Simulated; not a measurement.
The input, for the program:

```yaml
crystal:
  periodic: [false, false, false]
  atoms:
    - {symbol: Ga, position_ang: [0.000000, 0.000000, 0.260700]}
    - {symbol: Li, position_ang: [0.000000, 0.000000, -2.086500]}
    - {symbol: H, position_ang: [0.000000, 0.000000, 1.825800]}
basis:
  gaussian: {orbitals: cc-pVDZ}
magnetization: {spin_polarized: true, initial_magnetization: 3}
hamiltonian: {xc: {name: PBE}}
correlation: {method: rpa, electrons: outside_noble_gas}
```

```sh
$ dft run in.yaml --threads 1 --pin off --events-out ev --progress --plain --max-ram 2393MiB
```

(1) Roughly how long does this take on 1 thread of Intel Xeon, shared host, and how much host memory?

```
496 factors; integrals over basis functions are off by at most 1.0e-3 eV
mean field evaluation 1: about -52585.1072 eV, gradient 6.5e0 eV
mean field evaluation 2: about -52585.1055 eV, gradient 6.5e0 eV
mean field evaluation 4: about -52585.6395 eV, gradient 2.5e0 eV
mean field evaluation 8: about -52585.7162 eV, gradient 4.3e-2 eV
mean field evaluation 16: about -52585.7162 eV, gradient 7.2e-7 eV
mean field evaluation 32: about -52585.6596 eV, gradient 1.4e0 eV
mean field evaluation 64: about -52585.4637 eV, gradient 1.1e0 eV
mean field -52585.71618024 eV, -1932.4894257452 hartree, gradient 8.3e-7 eV, S^2 3.751477; 7 other end points of the search recorded, 0 dependent functions left out
15 core orbitals not correlated: weight in the atoms' cores, before any rotation towards them, 0.992 or more for the frozen orbitals, at most 0.005 for the correlated occupied ones
reference -52548.63145969 eV, -1931.1265874019 hartree; 4, 1 occupied and 27, 30 virtual orbitals, 496 factors
Total energy: -52551.95892985 eV, -1931.2488696748 hartree
```

Results:

(1) 4.5 s wall and 0.17 GiB.
